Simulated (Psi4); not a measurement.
# One shape, several levels: H2Na2 ((NaH)2 ring)

Aim: a comparison of 3 runs (UHF/3-21G, UHSE06/cc-pVTZ, UMP3/cc-pVTZ) of H2Na2 ((NaH)2 ring). 

Program for the calculation: Psi4 1.11.

## (1) The molecule

The species is H2Na2 (4 atoms), typed as a triplet with charge 0. The shape comes from GFN2-xTB, which is rough for such elements, and wasn't checked as a minimum. That shape belongs to the parent species and isn't relaxed for this state.

Bond lengths: Na1–H2 1.904 Å, H2–Na3 1.920 Å, Na1–H4 1.908 Å, Na3–H4 1.900 Å. Angles: Na1–H2–Na3 88.8°, Na1–H4–Na3 89.3°, H2–Na1–H4 91.1°, H2–Na3–H4 90.8°.

## (2) Energy and gradient at UHF/3-21G (run 1)

File run.py:

```python
import numpy as np
from ase.calculators.psi4 import Psi4
from ase import Atoms

atoms = Atoms(['Na', 'H', 'Na', 'H'], positions=[
    [1.038550, 0.596610, -0.593610],
    [-0.598950, 1.214560, 0.157280],
    [-1.036820, -0.602620, 0.597030],
    [0.597210, -1.208550, -0.160710],
])
calc = Psi4(atoms=atoms, method='scf', basis='3-21G', memory='1600MB', num_threads=1, charge=0, multiplicity=3, label='psi4-calc', reference='uhf')
calc.psi4.set_options({'puream': True, 'e_convergence': 1e-09, 'd_convergence': 1e-08, 'scf_type': 'pk', 'maxiter': 200})
atoms.calc = calc

forces = atoms.get_forces()
print(f'energy: {atoms.get_potential_energy():.6f} eV')
print('forces / eV A^-1')
print(np.round(forces, 5))
```

Run with:

```bash
$ python run.py
```

psi4-calc.dat:

```text
gradient() will perform analytic gradient computation.

   => Loading Basis Set <=

    Name: 3-21G
    Role: ORBITAL
    Keyword: BASIS

         ---------------------------------------------------------
                                   SCF
                              UHF Reference
                        1 Threads,   1525 MiB Core
         ---------------------------------------------------------

  ==> Geometry <==

    Molecular point group: c1
    Full point group: C1

    Geometry (in Angstrom), charge = 0, multiplicity = 3:

[... 86 lines left out ...]
   @UHF iter SAD:  -322.34376002981901   -3.22344e+02   0.00000e+00
[... 5 lines left out ...]
   @UHF iter   6:  -322.69128737815362   -2.17627e-06   1.57477e-05 DIIS
[... 5 lines left out ...]
   @UHF iter  12:  -322.69126706381610   -4.08339e-08   1.94628e-06 DIIS
[... 5 lines left out ...]
   @UHF iter  18:  -322.69126617866175   -3.83181e-10   6.19840e-08 DIIS
[... 8 lines left out ...]
   @S^2 Expected:                2.000000000E+00
[... 52 lines left out ...]
    Nuclear Repulsion Energy =             36.3204490849658725
[... 28 lines left out ...]
 Dipole Z            :          0.1573810           -0.0064210            0.1509600
[... 24 lines left out ...]
  Nuclear repulsion =   36.320449084965873

  ==> Basis Set <==

  Basis Set: 3-21G
    Blend: 3-21G
    Number of shells: 18
    Number of basis functions: 30
    Number of Cartesian functions: 30
    Spherical Harmonics?: true
    Max angular momentum: 1

  ==> DirectJKGrad: Integral-Direct SCF Gradients <==

    Gradient:                    1
    J tasked:                  Yes
    K tasked:                  Yes
    wK tasked:                  No
    Integrals threads:           1
    Schwarz Cutoff:          1E-12

  -Total Gradient:
     Atom            X                  Y                   Z
    ------   -----------------  -----------------  -----------------
       1       -0.039232789704    -0.022776606961     0.022466608159
       2        0.007170707109    -0.011210574404    -0.002249421824
       3        0.038721372460     0.020404169088    -0.022030647091
       4       -0.006659289865     0.013583012279     0.001813460755

	total time  =          0 seconds =       0.00 minutes
```

On the terminal:

```text
energy: -8780.876611 eV
forces / eV A^-1
[[ 2.01743  1.17122 -1.15528]
 [-0.36873  0.57647  0.11567]
 [-1.99113 -1.04922  1.13286]
 [ 0.34243 -0.69847 -0.09325]]
```

It took 1.6 s on 1 thread of Intel Xeon 6975P-C (Granite Rapids), shared host; peak memory 0.2 GiB.

## (3) Energy and forces at UHSE06/cc-pVTZ (run 2)

File input.dat:

```
memory 1600 MB

molecule {
  0 3
  Na     1.96257507     1.12742950    -1.12176032
  H     -1.13185146     2.29518576     0.29721612
  Na    -1.95930584    -1.13878676     1.12822319
  H      1.12856334    -2.28382851    -0.30369789
  units au
  symmetry c1
  no_reorient
  no_com
}

set globals {
  basis                cc-pVTZ
  reference            uks
  puream               true
  e_convergence        1e-09
  d_convergence        1e-08
  scf_type             pk
  dft_radial_points    99
  dft_spherical_points 590
  maxiter              200
}

E, wfn = gradient('hse06', return_wfn=True)
```

Run with:

```bash
$ psi4 -i input.dat -o output.dat -n 1
```

output.dat:

```text
Psi4 1.11 release

gradient() will perform analytic gradient computation.

   => Loading Basis Set <=

    Name: CC-PVTZ
    Role: ORBITAL
    Keyword: BASIS

         ---------------------------------------------------------
                                   SCF
                              UKS Reference
                        1 Threads,   1525 MiB Core
         ---------------------------------------------------------

  ==> Geometry <==

    Molecular point group: c1
    Full point group: C1

    Geometry (in Bohr), charge = 0, multiplicity = 3:

[... 146 lines left out ...]
   @UKS iter   1:  -325.39107616870928   -1.25018e-01   1.69732e-03 ADIIS/DIIS
[... 5 lines left out ...]
   @UKS iter   7:  -325.45289349202568   -4.46580e-05   1.44371e-05 DIIS
[... 5 lines left out ...]
   @UKS iter  13:  -325.45290035448897   -3.29692e-12   3.69438e-09 DIIS
[... 13 lines left out ...]
   @S   Observed:                1.000000000E+00
[... 50 lines left out ...]
    DFT Exchange-Correlation Energy =     -22.5842003056994294
[... 28 lines left out ...]
 Dipole Z            :         -0.0676777            0.0646098           -0.0030679
[... 87 lines left out ...]
    Blocking Scheme        =         OCTREE
    BS radius alpha        =              1
    Pruning alpha          =              1
    Radial Points          =             99
    Spherical Points       =            590
    Total Points           =         224359
    Total Blocks           =           1817
    Max Points             =            256
    Max Functions          =             96
    Weights Tolerance      =       1.00E-15

  -Total Gradient:
     Atom            X                  Y                   Z
    ------   -----------------  -----------------  -----------------
       1       -0.032179183665    -0.018065918242     0.018361657796
       2        0.005526697883    -0.009363739459    -0.001650135768
       3        0.032145917903     0.017406883644    -0.018339986107
       4       -0.005493304280     0.010021574212     0.001628704684

	total time  =         72 seconds =       1.20 minutes

    Psi4 run time: 0:02:02.76
```

Run time: 2.1 min. Hardware: 1 thread of Intel Xeon 6975P-C (Granite Rapids), shared host; peak memory 1.2 GiB.

## (4) A single-point energy at UMP3/cc-pVTZ (run 3)

File input.json:

```json
{
  "schema_name": "qcschema_input",
  "schema_version": 1,
  "molecule": {
    "schema_name": "qcschema_molecule",
    "schema_version": 2,
    "symbols": ["Na", "H", "Na", "H"],
    "geometry": [1.96257507, 1.1274295, -1.12176032, -1.13185146, 2.29518576, 0.29721612, -1.95930584, -1.13878676, 1.12822319, 1.12856334, -2.28382851, -0.30369789],
    "molecular_charge": 0,
    "molecular_multiplicity": 3,
    "fix_symmetry": "c1",
    "fix_com": true,
    "fix_orientation": true
  },
  "driver": "energy",
  "model": {
    "method": "mp3",
    "basis": "cc-pVTZ"
  },
  "keywords": {
    "reference": "uhf",
    "puream": true,
    "e_convergence": 1e-09,
    "d_convergence": 1e-08,
    "scf_type": "pk",
    "num_frozen_docc": 2,
    "maxiter": 200,
    "mp_type": "conv"
  }
}
```

Run with:

```bash
$ psi4 --qcschema input.json -n 1 --memory 1600MB
```

stdout:

```text
Psi4 1.11 release

   => Loading Basis Set <=

    Name: CC-PVTZ
    Role: ORBITAL
    Keyword: BASIS

         ---------------------------------------------------------
                                   SCF
                              UHF Reference
                        1 Threads,   1525 MiB Core
         ---------------------------------------------------------

  ==> Geometry <==

    Molecular point group: c1
    Full point group: C1

    Geometry (in Bohr), charge = 0, multiplicity = 3:

[... 88 lines left out ...]
   @UHF iter   2:  -324.70355045358122   -1.23885e-02   4.38883e-04 ADIIS/DIIS
[... 7 lines left out ...]
   @UHF iter  10:  -324.70890533829635    4.62348e-07   4.00918e-07 DIIS
[... 7 lines left out ...]
   @UHF iter  18:  -324.70890527947029   -3.70846e-10   2.21587e-08 DIIS
[... 46 lines left out ...]
    Final Occupation by Irrep:
[... 39 lines left out ...]
 Dipole Z            :          0.0080187            0.0646098            0.0726285
[... 122 lines left out ...]
  PCG_CONVERGENCE               => (empty)
[... 71 lines left out ...]
	MP2 Total Energy (a.u.)            :  -324.77378391957330
[... 2 lines left out ...]
	Computing MP3 energy using SCF MOs (Canonical MP3)...
	==============================================================================
	Nuclear Repulsion Energy (a.u.)    :    36.32044909804222
	SCF Energy (a.u.)                  :  -324.70890527968180
	REF Energy (a.u.)                  :  -324.70890527968180
	Alpha-Alpha Contribution (a.u.)    :    -0.00657742967349
	Alpha-Beta Contribution (a.u.)     :    -0.06560083049304
	Beta-Beta Contribution (a.u.)      :    -0.00356715091001
	MP2.5 Correlation Energy (a.u.)    :    -0.07031202548401
	MP2.5 Total Energy (a.u.)          :  -324.77921730516584
	SCS-MP3 Total Energy (a.u.)        :  -324.78139793887374
	3rd Order Energy (a.u.)            :    -0.01086677118502
	MP3 Correlation Energy (a.u.)      :    -0.07574541107653
	MP3 Total Energy (a.u.)            :  -324.78465069075833
	==============================================================================

	total time  =         12 seconds =       0.20 minutes

    Psi4 run time: 0:00:26.97
```

The result, in JSON:

```text
{
 "driver": "energy",
 "model": {
  "method": "mp3",
  "basis": "cc-pVTZ"
 },
 "success": true,
 "return_result": -324.7846506907583,
 "properties": {
  "calcinfo_nbasis": 96,
  "calcinfo_nmo": 96,
  "calcinfo_nalpha": 13,
  "calcinfo_nbeta": 11,
  "calcinfo_natom": 4,
  "nuclear_repulsion_energy": 36.320449098042225,
  "return_energy": -324.7846506907583,
  "scf_one_electron_energy": -529.2563905397258,
  "scf_two_electron_energy": 168.22703616200172,
  "scf_dipole_moment": [-0.12033704430659456, -0.08436960338890187, 0.07262845573015647],
  "scf_total_energy": -324.7089052796818,
  "scf_iterations": 19,
  "mp2_same_spin_correlation_energy": -0.009321232470149994,
  "mp2_opposite_spin_correlation_energy": -0.0555574074213761,
  "mp2_singles_energy": 0.0,
  "mp2_doubles_energy": -0.06487863989152609,
  "mp2_correlation_energy": -0.06487863989150355,
  "mp2_total_energy": -324.7737839195733
 }
}
```

Wall time 28 s (1 thread of Intel Xeon 6975P-C (Granite Rapids), shared host); peak memory 0.99 GiB.

## (5) All runs side by side

```
run           level      task  frozen core orbitals  mp type  energy (Eh)  dipole moment (D)  HOMO energy (eV)  LUMO energy (eV)  wall time
  1       UHF/3-21G  gradient                     0        –  -322.691266               0.87             -3.18             -1.63      1.6 s
  2  UHSE06/cc-pVTZ  gradient                     0        –  -325.452900               0.03             -2.31                 –    2.1 min
  3    UMP3/cc-pVTZ    energy                     2     conv  -324.784651                  –             -3.19             -1.57       28 s
```

## (6) Outcome

| quantity | value |
| --- | --- |
| run 3: total energy | -324.78465 Eh |
| run 3: HOMO energy (Hartree–Fock orbitals) (highest over α and β) | -3.19 eV |
| run 3: LUMO energy (Hartree–Fock orbitals) (lowest over α and β) | -1.57 eV |
| run 3: correlation energy (2 core orbitals frozen) | -75.7 mEh |
| run 3: ⟨S²⟩ | 2.085 |

All runs together took 2.6 min, the longest 2.1 min.
